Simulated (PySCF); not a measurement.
# Solver options tried on AlCl

The same problem is solved with other solver options, one edit a run.

The runs use PySCF 2.14.0; each script names its method and basis.

**1. The starting structure**

AlCl: 2 atoms, charge 0, spin multiplicity 1.

Bond lengths: Al1–Cl2 1.949 Å.

**2. The run that the others are compared with**

input.py reads:

```python
from pyscf import gto, dft

mol = gto.M(
    atom='Al 0 0 0; Cl 0 0 1.949',
    basis='6-31+g*',
    charge=0,
    spin=0,
    verbose=3,
)
mf = dft.RKS(mol, xc='bp86')
mf.kernel()
mf.analyze()
print('orbital energies (hartree):', mf.mo_energy[..., max(0, mol.nelec[1]-3):mol.nelec[0]+3].round(4))
```

Run with:

```sh
$ OMP_NUM_THREADS=1 python input.py
```

The log of this run is left out.

Base result: E(SCF) = -702.693407 Eh, μ = 0.45 D.

The bond length is a typed value, not an optimised one.

**3. Second-order solver on**

Variant 1 changes second-order solver: off → on.

input.py, as its differences from that of step 2:

```diff
@@ -10,2 +10,3 @@
 mf = dft.RKS(mol, xc='bp86')
+mf = mf.newton()
 mf.kernel()
```

Run with:

```sh
$ OMP_NUM_THREADS=1 python input.py
```

The program printed:

```text
converged SCF energy = -702.693406648041
**** MO energy ****
MO #1   energy= -100.719903988931  occ= 2
MO #2   energy= -55.4519315110122  occ= 2
MO #3   energy= -9.18757050240314  occ= 2
MO #4   energy= -7.00574983247799  occ= 2
MO #5   energy= -7.00396771839273  occ= 2
MO #6   energy= -7.00396771839272  occ= 2
MO #7   energy= -3.96036062263703  occ= 2
MO #8   energy= -2.56441545712659  occ= 2
MO #9   energy= -2.56441545712657  occ= 2
MO #10  energy= -2.5612299356733   occ= 2
MO #11  energy= -0.767344462889616 occ= 2
MO #12  energy= -0.391937211765159 occ= 2
MO #13  energy= -0.320750249920269 occ= 2
MO #14  energy= -0.320750249920268 occ= 2
MO #15  energy= -0.215577871576849 occ= 2
MO #16  energy= -0.0817356217283315 occ= 0
MO #17  energy= -0.0817356217283289 occ= 0
MO #18  energy= -0.00924769043838473 occ= 0
MO #19  energy= 0.018605729170732  occ= 0
MO #20  energy= 0.0443052908339231 occ= 0
MO #21  energy= 0.0443052908339519 occ= 0
MO #22  energy= 0.0692888002345352 occ= 0
MO #23  energy= 0.0912803155584573 occ= 0
MO #24  energy= 0.0966853384999813 occ= 0
MO #25  energy= 0.0966853384999899 occ= 0
MO #26  energy= 0.129683049756416  occ= 0
MO #27  energy= 0.26443246295104   occ= 0
MO #28  energy= 0.264432462951073  occ= 0
MO #29  energy= 0.270098876321184  occ= 0
MO #30  energy= 0.282741273079301  occ= 0
MO #31  energy= 0.391223094393237  occ= 0
MO #32  energy= 0.391223094393239  occ= 0
MO #33  energy= 0.407756617571337  occ= 0
MO #34  energy= 0.407756827679706  occ= 0
MO #35  energy= 0.454352794314062  occ= 0
MO #36  energy= 0.587405354556241  occ= 0
MO #37  energy= 0.587405354556263  occ= 0
MO #38  energy= 0.668370102223033  occ= 0
MO #39  energy= 0.713906928026745  occ= 0
MO #40  energy= 0.790448316182786  occ= 0
MO #41  energy= 0.790449295631265  occ= 0
MO #42  energy= 0.927446204299873  occ= 0
MO #43  energy= 0.927446204299879  occ= 0
MO #44  energy= 1.29753391351213   occ= 0
 ** Mulliken atomic charges  **
charge of    0Al =      0.24057
charge of    1Cl =     -0.24057
Dipole moment(X, Y, Z, Debye):  0.00000, -0.00000, -0.45421
orbital energies (hartree): [-0.3208 -0.3208 -0.2156 -0.0817 -0.0817 -0.0092]
```

Wall time 2.1 s (1 thread of Arm Neoverse V2, shared host); peak memory 0.2 GiB.

This run: E(SCF) = -702.693407 Eh (no change), μ = 0.45 D.

**4. Convergence threshold 1e-07 hartree**

Variant 2 changes convergence threshold: default → 1e-07 hartree.

input.py, as its differences from that of step 2:

```diff
@@ -10,2 +10,3 @@
 mf = dft.RKS(mol, xc='bp86')
+mf.conv_tol = 1e-07
 mf.kernel()
```

Run with:

```sh
$ OMP_NUM_THREADS=1 python input.py
```

The program printed:

```text
converged SCF energy = -702.693406647899
**** MO energy ****
MO #1   energy= -100.719918534     occ= 2
MO #2   energy= -55.4519217967948  occ= 2
MO #3   energy= -9.18758281066846  occ= 2
MO #4   energy= -7.0057624489134   occ= 2
MO #5   energy= -7.00398020195547  occ= 2
MO #6   energy= -7.00398020195542  occ= 2
MO #7   energy= -3.96035338055011  occ= 2
MO #8   energy= -2.56440814650982  occ= 2
MO #9   energy= -2.56440814650981  occ= 2
MO #10  energy= -2.56122238800485  occ= 2
MO #11  energy= -0.767350511370624 occ= 2
MO #12  energy= -0.391941465530945 occ= 2
MO #13  energy= -0.320755464008602 occ= 2
MO #14  energy= -0.320755464008595 occ= 2
MO #15  energy= -0.215575566381944 occ= 2
MO #16  energy= -0.0817338986258348 occ= 0
MO #17  energy= -0.0817338986258301 occ= 0
MO #18  energy= -0.00924732397214956 occ= 0
MO #19  energy= 0.0186068069695013 occ= 0
MO #20  energy= 0.044305628582995  occ= 0
MO #21  energy= 0.0443056285830034 occ= 0
MO #22  energy= 0.0692875672188327 occ= 0
MO #23  energy= 0.0912806931455292 occ= 0
MO #24  energy= 0.0966843284358994 occ= 0
MO #25  energy= 0.0966843284359117 occ= 0
MO #26  energy= 0.129682173556711  occ= 0
MO #27  energy= 0.264433800813499  occ= 0
MO #28  energy= 0.264433800813514  occ= 0
MO #29  energy= 0.270099832675112  occ= 0
MO #30  energy= 0.282741874533503  occ= 0
MO #31  energy= 0.391224493402606  occ= 0
MO #32  energy= 0.39122449340261   occ= 0
MO #33  energy= 0.407759552457153  occ= 0
MO #34  energy= 0.407759762568786  occ= 0
MO #35  energy= 0.454351815640339  occ= 0
MO #36  energy= 0.58740145769025   occ= 0
MO #37  energy= 0.587401457690268  occ= 0
MO #38  energy= 0.668365913728573  occ= 0
MO #39  energy= 0.713905587564155  occ= 0
MO #40  energy= 0.790441442688498  occ= 0
MO #41  energy= 0.790442422135001  occ= 0
MO #42  energy= 0.927441065919344  occ= 0
MO #43  energy= 0.927441065919352  occ= 0
MO #44  energy= 1.29752989876519   occ= 0
 ** Mulliken atomic charges  **
charge of    0Al =      0.24059
charge of    1Cl =     -0.24059
Dipole moment(X, Y, Z, Debye): -0.00000,  0.00000, -0.45442
orbital energies (hartree): [-0.3208 -0.3208 -0.2156 -0.0817 -0.0817 -0.0092]
```

It took 1.4 s on 1 thread of Arm Neoverse V2, shared host.

Result: E(SCF) = -702.693407 Eh (no change), μ = 0.45 D.

**5. Level shift 1 hartree**

Variant 3 changes level shift: none → 1 hartree.

input.py, as its differences from that of step 2:

```diff
@@ -10,2 +10,3 @@
 mf = dft.RKS(mol, xc='bp86')
+mf.level_shift = 1.0
 mf.kernel()
```

Run with:

```sh
$ OMP_NUM_THREADS=1 python input.py
```

The program printed:

```text
converged SCF energy = -702.693406647449
**** MO energy ****
MO #1   energy= -100.719889929223  occ= 2
MO #2   energy= -55.4519274332709  occ= 2
MO #3   energy= -9.18755750093082  occ= 2
MO #4   energy= -7.00573690147537  occ= 2
MO #5   energy= -7.00395452914045  occ= 2
MO #6   energy= -7.00395452914043  occ= 2
MO #7   energy= -3.96035713090951  occ= 2
MO #8   energy= -2.56441193983557  occ= 2
MO #9   energy= -2.56441193983557  occ= 2
MO #10  energy= -2.56122654760607  occ= 2
MO #11  energy= -0.767334672562581 occ= 2
MO #12  energy= -0.391929386836542 occ= 2
MO #13  energy= -0.320741426727286 occ= 2
MO #14  energy= -0.320741426727283 occ= 2
MO #15  energy= -0.215577310070295 occ= 2
MO #16  energy= -0.0817342696129843 occ= 0
MO #17  energy= -0.0817342696129805 occ= 0
MO #18  energy= -0.00924598883449912 occ= 0
MO #19  energy= 0.018607012834208  occ= 0
MO #20  energy= 0.0443063813470473 occ= 0
MO #21  energy= 0.0443063813470623 occ= 0
MO #22  energy= 0.0692913798860999 occ= 0
MO #23  energy= 0.0912814181526529 occ= 0
MO #24  energy= 0.0966879552305107 occ= 0
MO #25  energy= 0.0966879552305123 occ= 0
MO #26  energy= 0.129685880934667  occ= 0
MO #27  energy= 0.264434379225536  occ= 0
MO #28  energy= 0.264434379225565  occ= 0
MO #29  energy= 0.270100380637273  occ= 0
MO #30  energy= 0.282743921551822  occ= 0
MO #31  energy= 0.391225313177265  occ= 0
MO #32  energy= 0.391225313177273  occ= 0
MO #33  energy= 0.407757909023693  occ= 0
MO #34  energy= 0.407758119136715  occ= 0
MO #35  energy= 0.45435684305725   occ= 0
MO #36  energy= 0.587412026253633  occ= 0
MO #37  energy= 0.587412026253662  occ= 0
MO #38  energy= 0.668376373159821  occ= 0
MO #39  energy= 0.713911971645346  occ= 0
MO #40  energy= 0.790458655711035  occ= 0
MO #41  energy= 0.790459635162538  occ= 0
MO #42  energy= 0.927454568484537  occ= 0
MO #43  energy= 0.927454568484543  occ= 0
MO #44  energy= 1.29754165256131   occ= 0
 ** Mulliken atomic charges  **
charge of    0Al =      0.24054
charge of    1Cl =     -0.24054
Dipole moment(X, Y, Z, Debye): -0.00000, -0.00000, -0.45381
orbital energies (hartree): [-0.3207 -0.3207 -0.2156 -0.0817 -0.0817 -0.0092]
```

It took 4 s on 1 thread of Arm Neoverse V2, shared host.

Result: E(SCF) = -702.693407 Eh (no change), μ = 0.45 D.

**6. Smearing width 0.01 hartree**

Variant 4 changes smearing width: none → 0.01 hartree.

input.py, as its differences from that of step 2:

```diff
@@ -1,2 +1,2 @@
-from pyscf import gto, dft
+from pyscf import gto, dft, scf
 
@@ -10,2 +10,3 @@
 mf = dft.RKS(mol, xc='bp86')
+mf = scf.addons.smearing_(mf, sigma=0.01, method='fermi')
 mf.kernel()
```

Run with:

```sh
$ OMP_NUM_THREADS=1 python input.py
```

The program printed:

```text
converged SCF energy = -702.692937977461
**** MO energy ****
MO #1   energy= -100.719989714074  occ= 2
MO #2   energy= -55.4520797389476  occ= 2
MO #3   energy= -9.18764728521373  occ= 2
MO #4   energy= -7.00583695949599  occ= 2
MO #5   energy= -7.00404053309538  occ= 2
MO #6   energy= -7.00404053309535  occ= 2
MO #7   energy= -3.96050621310213  occ= 2
MO #8   energy= -2.56455647485716  occ= 2
MO #9   energy= -2.56455647485714  occ= 2
MO #10  energy= -2.56138605199732  occ= 2
MO #11  energy= -0.76739784469887  occ= 2
MO #12  energy= -0.391996239466004 occ= 2
MO #13  energy= -0.320787049170408 occ= 2
MO #14  energy= -0.320787049170402 occ= 2
MO #15  energy= -0.215677645032427 occ= 1.9965
MO #16  energy= -0.0818076442483959 occ= 0.00174954
MO #17  energy= -0.0818076442483926 occ= 0.00174954
MO #18  energy= -0.00929218507865781 occ= 1.24164e-06
MO #19  energy= 0.0185514165739926 occ= 7.66947e-08
MO #20  energy= 0.0442714745844321 occ= 5.85811e-09
MO #21  energy= 0.044271474584443  occ= 5.85811e-09
MO #22  energy= 0.0692608307893654 occ= 4.81375e-10
MO #23  energy= 0.0912482413795441 occ= 5.3405e-11
MO #24  energy= 0.0966680670626132 occ= 3.10601e-11
MO #25  energy= 0.0966680670626208 occ= 3.10601e-11
MO #26  energy= 0.12965958839731   occ= 1.14656e-12
MO #27  energy= 0.264372825910736  occ= 0
MO #28  energy= 0.264372825910757  occ= 0
MO #29  energy= 0.270047187149621  occ= 0
MO #30  energy= 0.282673372111682  occ= 0
MO #31  energy= 0.391128209611071  occ= 0
MO #32  energy= 0.391128209611072  occ= 0
MO #33  energy= 0.407688383679367  occ= 0
MO #34  energy= 0.407688593924514  occ= 0
MO #35  energy= 0.454284755341339  occ= 0
MO #36  energy= 0.58737807597446   occ= 0
MO #37  energy= 0.587378075974512  occ= 0
MO #38  energy= 0.668330290213178  occ= 0
MO #39  energy= 0.713844978302603  occ= 0
MO #40  energy= 0.790406338459626  occ= 0
MO #41  energy= 0.79040731792264   occ= 0
MO #42  energy= 0.927384626830667  occ= 0
MO #43  energy= 0.927384626830678  occ= 0
MO #44  energy= 1.29746950396636   occ= 0
 ** Mulliken atomic charges  **
charge of    0Al =      0.24037
charge of    1Cl =     -0.24037
Dipole moment(X, Y, Z, Debye):  0.00000,  0.00000, -0.45478
orbital energies (hartree): [-0.3208 -0.3208 -0.2157 -0.0818 -0.0818 -0.0093]
```

Run time: 1.8 s. Hardware: 1 thread of Arm Neoverse V2, shared host.

Outcome: E(SCF) = -702.692938 Eh (+0.0128 eV from the base), μ = 0.45 D.

The energy is that at the smeared occupations, without the entropy term.

**7. Initial guess mod_huckel**

Variant 5 changes initial guess: minao → mod_huckel.

input.py, as its differences from that of step 2:

```diff
@@ -10,2 +10,3 @@
 mf = dft.RKS(mol, xc='bp86')
+mf.init_guess = 'mod_huckel'
 mf.kernel()
```

Run with:

```sh
$ OMP_NUM_THREADS=1 python input.py
```

The program printed:

```text
converged SCF energy = -702.693406648127
**** MO energy ****
MO #1   energy= -100.719911366643  occ= 2
MO #2   energy= -55.4519286119354  occ= 2
MO #3   energy= -9.18757656312386  occ= 2
MO #4   energy= -7.00575616505617  occ= 2
MO #5   energy= -7.00397383850774  occ= 2
MO #6   energy= -7.00397383850772  occ= 2
MO #7   energy= -3.96035849360003  occ= 2
MO #8   energy= -2.56441334172798  occ= 2
MO #9   energy= -2.56441334172797  occ= 2
MO #10  energy= -2.56122763115387  occ= 2
MO #11  energy= -0.7673472535895   occ= 2
MO #12  energy= -0.391939430383613 occ= 2
MO #13  energy= -0.320752551935455 occ= 2
MO #14  energy= -0.320752551935448 occ= 2
MO #15  energy= -0.215577244258618 occ= 2
MO #16  energy= -0.0817351874697326 occ= 0
MO #17  energy= -0.0817351874697277 occ= 0
MO #18  energy= -0.00924764921123611 occ= 0
MO #19  energy= 0.0186060251093094 occ= 0
MO #20  energy= 0.0443053504275759 occ= 0
MO #21  energy= 0.0443053504275871 occ= 0
MO #22  energy= 0.0692882163550113 occ= 0
MO #23  energy= 0.0912803232851525 occ= 0
MO #24  energy= 0.0966848250672962 occ= 0
MO #25  energy= 0.0966848250673091 occ= 0
MO #26  energy= 0.129682598207207  occ= 0
MO #27  energy= 0.264432779508118  occ= 0
MO #28  energy= 0.264432779508128  occ= 0
MO #29  energy= 0.270099089939158  occ= 0
MO #30  energy= 0.282741250591625  occ= 0
MO #31  energy= 0.391223289572846  occ= 0
MO #32  energy= 0.391223289572856  occ= 0
MO #33  energy= 0.407757366576773  occ= 0
MO #34  energy= 0.407757576685138  occ= 0
MO #35  energy= 0.45435218662181   occ= 0
MO #36  energy= 0.587403644670385  occ= 0
MO #37  energy= 0.587403644670411  occ= 0
MO #38  energy= 0.668368131663587  occ= 0
MO #39  energy= 0.713906059115183  occ= 0
MO #40  energy= 0.790445366319713  occ= 0
MO #41  energy= 0.790446345767776  occ= 0
MO #42  energy= 0.927443704358064  occ= 0
MO #43  energy= 0.927443704358076  occ= 0
MO #44  energy= 1.29753184109963   occ= 0
 ** Mulliken atomic charges  **
charge of    0Al =      0.24058
charge of    1Cl =     -0.24058
Dipole moment(X, Y, Z, Debye):  0.00000, -0.00000, -0.45423
orbital energies (hartree): [-0.3208 -0.3208 -0.2156 -0.0817 -0.0817 -0.0092]
```

It took 1.6 s on 1 thread of Arm Neoverse V2, shared host.

This run: E(SCF) = -702.693407 Eh (no change), μ = 0.45 D.

**8. All runs together**

```csv
run,E(SCF) (hartree),from base (eV),gap (eV),SCF dipole (D)
base,-702.693407,0,3.64,0.45
second-order solver on,-702.693407,0.0000,3.64,0.45
convergence threshold 1e-07 hartree,-702.693407,0.0000,3.64,0.45
level shift 1 hartree,-702.693407,0.0000,3.64,0.45
smearing width 0.01 hartree,-702.692938,+0.0128,n/a,0.45
initial guess mod_huckel,-702.693407,0.0000,3.64,0.45
```

Wall time on 1 thread of Arm Neoverse V2, shared host, start-up included: base 1.6 s; second-order solver on 2.1 s; convergence threshold 1e-07 hartree 1.4 s; level shift 1 hartree 4 s; smearing width 0.01 hartree 1.8 s; initial guess mod_huckel 1.6 s.

What this shows: The SCF energy stays the same, to the digits that matter, with second-order solver on or convergence threshold 1e-07 hartree or level shift 1 hartree or initial guess mod_huckel.
